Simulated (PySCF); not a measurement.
Gas-phase reaction: 3 (CH₃)₃N + 2 NH₂ = 5 CH₂NH + 4 CH₄, at 1000 K and a standard pressure of 1 bar. Level: HF/def2-TZVP†.

Computed with PySCF and rigid-rotor harmonic-oscillator thermochemistry at 1 bar. † marks an energy on the PBE0/def2-TZVP geometry and frequencies. Open shells (unrestricted): NH₂ (multiplicity 2); the rest are closed-shell singlets. CH₂NH: computed as isolated molecules; such fragments, hydroxides, amides, oligomers or adducts are transient or little studied in the gas. The harmonic model lacks anharmonicity and excited electronic states, which grow with temperature; levels with a mode under 35 cm⁻¹ are left out. Internal rotation in (CH₃)₃N is treated as a harmonic vibration of one conformer, which makes the entropy rough.

| species | E (Ha) | H(1000 K) − E (kJ/mol) | S°(1000 K) (J/mol/K) |
|---|---|---|---|
| (CH₃)₃N | -173.33555 | 443.8 | 464.2 |
| NH₂ | -55.58675 | 86.3 | 238.8 |
| CH₂NH | -94.07013 | 156.5 | 293.3 |
| CH₄ | -40.21299 | 165.1 | 246.7 |
E: electronic energy; H − E holds the zero-point and thermal terms. 1 Ha = 2625.5 kJ/mol.

Work out ΔH°, ΔS°, ΔG° and log10 K from these numbers.

1. ΔE = 5×(-94.07013) + 4×(-40.21299) − 3×(-173.33555) − 2×(-55.58675) = -0.02246 Ha = -59.0 kJ.
2. Δ(H − E) = 5×(156.5) + 4×(165.1) − 3×(443.8) − 2×(86.3) = -61.1 kJ, so ΔH° = -120.1 kJ.
3. ΔS° = 5×(293.3) + 4×(246.7) − 3×(464.2) − 2×(238.8) = 583.1 J/K; the number of gas molecules changes by +4.
4. ΔG° = ΔH° − TΔS° = -120.1 − 1000×(583.1)/1000 = -703.2 kJ.
5. log10 K = −ΔG°/(RT ln 10) = 36.74, with RT ln 10 = 19.14 kJ/mol; at standard pressures the products are favoured.
6. A shift of 10 kJ in ΔE would move log10 K by 0.52 here.
For scale, ΔH°(298 K) is -91 kJ at this level, -133 kJ at ωB97M-V/def2-TZVP†, and runs from -292 to 9 kJ over the 19 levels computed.
